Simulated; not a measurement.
The same path of FH + H4OSi (8 atoms, charge 0, multiplicity 1) was run 3 times with different band settings. Lost on the way: Si1–H2, F7–H8. Made: Si1–F7, H2–H8.

Level of theory: RKS PBE-D4/def2-SVP.

Relaxed end points:

```xyz
8
Properties=species:S:1:pos:R:3
Si -0.112 0.112 -0.152
H -0.151 0.074 1.371
H 1.305 0.252 -0.600
O -0.908 1.481 -0.715
H -1.874 1.477 -0.603
H -0.748 -1.155 -0.652
F 1.316 -1.960 1.350
H 0.844 -1.271 1.785
```

```xyz
8
Properties=species:S:1:pos:R:3
Si -0.093 -0.211 -0.742
H 1.287 -0.405 3.247
H 1.327 0.226 -0.872
O -0.991 1.181 -0.580
H -1.958 1.076 -0.610
H -0.571 -1.064 -1.882
F -0.229 -1.153 0.597
H 0.898 -0.640 2.627
```

Common settings: spring 5.0 eV/Å²; optimiser quadratic models (default); start path through a guess of the saddle point; iteration limit 60; end points relaxed.

| run | movable images | climbing image | force threshold |
| --- | --- | --- | --- |
| 1 | 5 | yes | 0.05 eV/Å |
| 2 | 5 | yes | 0.2 eV/Å |
| 3 | 6 | no | 0.05 eV/Å |

Problem. What does each run give, and how far can it be trusted?

Solution. Run 1: converged after 38 iterations, highest image 0.862 eV above the first end. A structure lower than the last end lies on the path between it and the top, so the climb from that side starts below the end, which may itself be a saddle point or a shallow side well. Neighbouring images differ by up to 1.9 eV, so the band resolves the path poorly. A vibrational analysis at the climbing image gives one clearly imaginary mode, 812i cm⁻¹: a first-order saddle point.
Run 2: converged after 11 iterations, highest image 0.909 eV above the first end. The threshold of 0.2 eV/Å is loose, so the images may lie well off the minimum-energy path. Neighbouring images differ by up to 1.5 eV, so the band resolves the path poorly. The order of the stationary point at the top wasn't checked.
Run 3: converged after 23 iterations, highest image 0.467 eV above the first end. Neighbouring images differ by up to 1.4 eV, so the band resolves the path poorly. No image climbed, so the highest image needn't sit at the top of the path.
The orbitals stay closed-shell, which can raise the energy where a bond breaks towards radicals; this wasn't checked here.

Wall time of the runs: PBE-D4/def2-SVP relaxation (2 runs, 8 atoms), 12 to 39 s each; PBE-D4/def2-SVP vibrational analysis, 47 s; PBE-D4/def2-SVP path search (3 runs, 8 atoms), 93 s to 4.7 min each. They ran on one thread of Arm Neoverse V2. Launch command: `dft run input.yaml --threads 1 --pin off --max-ram 2048MiB --backend cpu --events-out ev --progress --plain --runs-dir out`. This isn't a like-for-like benchmark. The hosts were shared, so the times are rough. The program was a development build.
